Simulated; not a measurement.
**SiS (SMILES [Si-]#[S+]) at 6 levels**

Wanted: a comparison of 6 runs (BLYP/STO-3G, CAM-B3LYP/STO-3G, SVWN5/STO-3G, RPA@PBE/STO-3G, CCSDT/STO-3G, CCSDTQ/STO-3G) of SiS. 

Program for the calculation: unnamed code.

48 further runs of the same task are left out: 13 that didn't finish, 35 set aside as unsound or not needed.

## Step 1: Starting point

The species is SiS (2 atoms), meant as a singlet with charge 0. As SMILES, `[Si-]#[S+]`. The S2–Si1 distance was set to 2.412 Å, away from the relaxed value.

Bond lengths: Si1–S2 2.412 Å.

## Step 2: A single-point energy at BLYP/STO-3G (run 1)

Contents of job.yaml:

```yaml
crystal:
  periodic: [false, false, false]
  atoms:
    - {symbol: Si, position_ang: [0.000000, 0.000000, -0.482379]}
    - {symbol: S, position_ang: [0.000000, 0.000000, 1.929321]}
basis:
  gaussian:
    orbitals: STO-3G
accuracy: high
hamiltonian:
  xc: {name: BLYP}
```

The run is started by

```bash
dft run job.yaml --threads 1 --pin off --max-ram 2610MiB --events-out events.jsonl --progress --plain --runs-dir runs
```

What it wrote:

```text
Warning: RAYON_NUM_THREADS=1 ignored (pool sized by the plan → 1); use --threads N
Functional definition: BLYP
  name "BLYP"
  parameter beta = 0.0042
  parameter a = 0.04918
  parameter b = 0.132
  parameter c = 0.2533
  parameter d = 0.349
  exchange = b88_x(beta = beta)
  correlation = lyp_c(a = a, b = b, c = c, d = d)
291 factors; integrals over basis functions are off by at most 9.1e-9 eV
mean field evaluation 1: about -18487.8554 eV, gradient 3.6e1 eV
mean field evaluation 2: about -18374.8951 eV, gradient 7.9e1 eV
mean field evaluation 4: about -18478.0904 eV, gradient 4.1e1 eV
mean field evaluation 8: about -18496.6560 eV, gradient 1.1e-1 eV
mean field -18496.65606194 eV, -679.7395727926 hartree, gradient 3.9e-9 eV, S^2 0.000000; 0 other end points of the search recorded, 0 dependent functions left out
reference -18496.65609406 eV, -679.7395739727 hartree; 15, 15 occupied and 3, 3 virtual orbitals, 291 factors
Total energy: -18496.65609406 eV, -679.7395739727 hartree
```

It took 1.1 s on 1 thread of Arm Neoverse N1, shared host.

## Step 3: The energy at CAM-B3LYP/STO-3G (run 2)

Contents of input.yaml:

```yaml
crystal:
  periodic: [false, false, false]
  atoms:
    - {symbol: Si, position_ang: [0.000000, 0.000000, -0.482379]}
    - {symbol: S, position_ang: [0.000000, 0.000000, 1.929321]}
basis:
  gaussian: {orbitals: STO-3G}
hamiltonian: {xc: {name: CAM-B3LYP}}
accuracy: high
```

The run is started by

```bash
dft run input.yaml --threads 1 --pin off --max-ram 2610MiB --events-out events.jsonl --progress --plain --runs-dir runs
```

What it wrote:

```text
Warning: RAYON_NUM_THREADS=1 ignored (pool sized by the plan → 1); use --threads N
Functional definition: CAM-B3LYP
  name "CAM-B3LYP"
  parameter alpha = 0.19
  parameter beta = 0.46
  parameter omega = 0.33/bohr
  parameter ac = 0.81
  exchange = (1 - alpha - beta)*b88_x + beta*b88_x_sr(omega) + alpha*exact_x + beta*exact_x_lr(omega)
  correlation = (1 - ac)*vwn5_c + ac*lyp_c
291 factors; integrals over basis functions are off by at most 9.1e-9 eV
113 factors; integrals over basis functions are off by at most 1.9e-9 eV
mean field evaluation 1: about -18486.6026 eV, gradient 3.5e1 eV
mean field evaluation 2: about -18393.6671 eV, gradient 9.8e1 eV
mean field evaluation 4: about -18492.4077 eV, gradient 2.7e1 eV
mean field evaluation 8: about -18496.2959 eV, gradient 3.5e0 eV
mean field evaluation 16: about -18496.3147 eV, gradient 1.8e-4 eV
mean field -18496.31473853 eV, -679.7270293887 hartree, gradient 6.4e-9 eV, S^2 0.000000; 0 other end points of the search recorded, 0 dependent functions left out
reference -18496.31475001 eV, -679.7270298104 hartree; 15, 15 occupied and 3, 3 virtual orbitals, 291 factors
Total energy: -18496.31475001 eV, -679.7270298104 hartree
```

Run time: 1.3 s. Hardware: 1 thread of Arm Neoverse N1, shared host.

## Step 4: A single-point energy at SVWN5/STO-3G (run 3)

Contents of run.yaml:

```yaml
crystal:
  periodic: [false, false, false]
  atoms:
    - {symbol: Si, position_ang: [0.000000, 0.000000, -0.482379]}
    - {symbol: S, position_ang: [0.000000, 0.000000, 1.929321]}
basis:
  gaussian: {orbitals: STO-3G}
hamiltonian: {xc: {name: SVWN5}}
accuracy: high
```

The run is started by

```bash
dft run run.yaml --threads 1 --pin off --max-ram 2610MiB --events-out events.jsonl --progress --plain --runs-dir runs
```

What it wrote:

```text
Warning: RAYON_NUM_THREADS=1 ignored (pool sized by the plan → 1); use --threads N
Functional definition: SVWN5
  name "SVWN5"
  exchange = slater_x
  correlation = vwn5_c
291 factors; integrals over basis functions are off by at most 9.1e-9 eV
mean field evaluation 1: about -18419.5309 eV, gradient 3.6e1 eV
mean field evaluation 2: about -18306.6730 eV, gradient 8.0e1 eV
mean field evaluation 4: about -18409.6162 eV, gradient 4.1e1 eV
mean field evaluation 8: about -18428.1135 eV, gradient 1.1e-1 eV
mean field -18428.11359716 eV, -677.2206836717 hartree, gradient 4.5e-9 eV, S^2 0.000000; 0 other end points of the search recorded, 0 dependent functions left out
reference -18428.11359857 eV, -677.2206837234 hartree; 15, 15 occupied and 3, 3 virtual orbitals, 291 factors
Total energy: -18428.11359857 eV, -677.2206837234 hartree
```

Wall time 0.71 s (1 thread of Arm Neoverse N1, shared host).

Runs 4 to 5 aren't shown in full; the table further down has their settings and results.

## Step 5: A single-point energy at CCSDTQ/STO-3G (run 6)

Contents of in.yaml:

```yaml
crystal:
  periodic: [false, false, false]
  atoms:
    - {symbol: Si, position_ang: [0.000000, 0.000000, -0.482379]}
    - {symbol: S, position_ang: [0.000000, 0.000000, 1.929321]}
basis:
  gaussian: {orbitals: STO-3G}
correlation: {method: ccsdtq, frozen_orbitals: {S: 5, Si: 5}}
accuracy: high
scf: {omitted_lower_state_checks: [cluster_reference, increment]}
```

The run is started by

```bash
dft run in.yaml --threads 1 --pin off --max-ram 2610MiB --events-out events.jsonl --progress --plain --runs-dir runs
```

What it wrote, cut to the lines that bear on the results:

```text
Warning: RAYON_NUM_THREADS=1 ignored (pool sized by the plan → 1); use --threads N
Functional definition: HF
  name "HF"
[...]
291 factors; integrals over basis functions are off by at most 9.1e-9 eV
[...]
mean field -18465.70625918 eV, -678.6021885197 hartree, gradient 7.1e-8 eV, S^2 0.000000; 2 other end points of the search recorded, 0 dependent functions left out; unrestricted orbitals would lower it
10 core orbitals not correlated: weight in the atoms' cores, before any rotation towards them, 1.000 or more for the frozen orbitals, at most 0.000 for the correlated occupied ones
reference -18465.70625918 eV, -678.6021885197 hartree; 5, 5 occupied and 3, 3 virtual orbitals, 291 factors
second order -3.11319292 eV of doubles, -0.00000000 eV of singles
cycle   1  -2.14572293 eV  change    9.7e-1 eV  update   4.5e-1
[...]
cycle  37  -4.30789127 eV  change  -4.6e-10 eV  update  2.8e-10
Total energy: -18470.01415045 eV, -678.7605006038 hartree
Checks for a lower state left out: cluster_reference, increment
```

Wall time 3.9 s (1 thread of Arm Neoverse N1, shared host); peak memory 0.14 GiB.

## Step 6: The series

```csv
run,level,frozen core orbitals,energy (Eh),wall time
1,BLYP/STO-3G,–,-679.739574,1.1 s
2,CAM-B3LYP/STO-3G,–,-679.727030,1.3 s
3,SVWN5/STO-3G,–,-677.220684,0.71 s
4,RPA@PBE/STO-3G,10,-678.803410,1.8 s
5,CCSDT/STO-3G,10,-678.760242,0.48 s
6,CCSDTQ/STO-3G,10,-678.760501,3.9 s
```

## Step 7: Outcome

```
                                           quantity          value
                                run 6: total energy  -678.76050 Eh
run 6: correlation energy (10 core orbitals frozen)     -158.3 mEh
                               run 6: T1 diagnostic          0.118
```

**Reading.** Totals of different functionals can't be ranked against each other. In runs 5, 6 the log says that unrestricted orbitals would lower the reference, so the values rest on an unstable closed-shell determinant (other closed-shell runs at this shape may share the fault). In runs 1, 2, 3, 4, 5, 6 the basis is minimal, so the values are rough. All runs together took 9.2 s, the longest 3.9 s.
